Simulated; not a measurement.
HON⁺, quartet: reading a ladder of total energies

Geometry: that of the HON, triplet, kept fixed.

```xyz
3

N     0.0000   -0.0590    0.7269
O     0.0000    0.1003   -0.5734
H     0.0000   -0.7728   -0.9996
```

Basis cc-pVTZ. Only valence electrons are correlated (noble-gas cores frozen), which leaves 11 electrons in 72 orbitals. Prefix R: restricted or restricted open-shell reference; prefix U: unrestricted.

Full CI isn't at hand for all of this; UCCSDT(Q) serves as the reference, and is uncertain by the last step of the cluster series or more.

UCCSD has a T1 diagnostic of 0.034 and a largest doubles amplitude of 0.04.

The cluster runs stand on a determinant 0.39 eV above the lowest UHF solution, chosen by a search with trial CCSD; the correlation energy below is counted from it.

Runs differ by some tens of microhartree through their thresholds and, for an open shell, their frozen cores, so steps under 0.03 kcal/mol mean nothing.

Here the R and U totals at CCSDT(Q) differ by 0.18 kcal/mol, a measure of how far such totals hang on the determinant and its frozen core.

```tsv
level	total energy (hartree)
UHF determinant under the cluster runs	-129.370377
UMP2	-129.697319
UCCSD	-129.718077
UCCSD(T)	-129.731570
UCCSDT	-129.732399
UCCSDT(Q)	-129.733221
```

Problem. What is the correlation energy at UCCSDT(Q), and what share of it do UMP2 and UCCSDT recover?

Solution. E(corr) = -129.733221 − (-129.370377) = -0.362844 hartree = -9.873 eV. UMP2: -0.326942 / -0.362844 = 90.11 %. UCCSDT: -0.362022 / -0.362844 = 99.77 %.

Problem. By how many kcal/mol does UCCSD(T) miss UCCSDT(Q) (1 hartree = 627.509 kcal/mol), and which steps make up the rest?

Solution. -129.731570 − (-129.733221) = 0.001651 hartree = 1.04 kcal/mol. Steps: UCCSDT − UCCSD(T) = -0.52, UCCSDT(Q) − UCCSDT = -0.52 kcal/mol. Differences between like states or geometries often cancel part of this.

Cost: 81 timed runs behind this (inputs of 3 atoms) took 0.24 to 33 s of wall time each (median 3.3 s), on 1 to 2 threads of AMD EPYC 7R13, plus one NVIDIA H100 GPU for 19 of the runs. For example: CCSD(T)/cc-pVTZ (10 runs), 1.8 to 20 s each on one thread; CCSDT(Q)/cc-pVTZ (10 runs), 9 to 33 s each on one NVIDIA H100 GPU, with 2 threads. Each time covers all that its run computed. The hosts and some GPUs were shared with other jobs. The program was a development build.
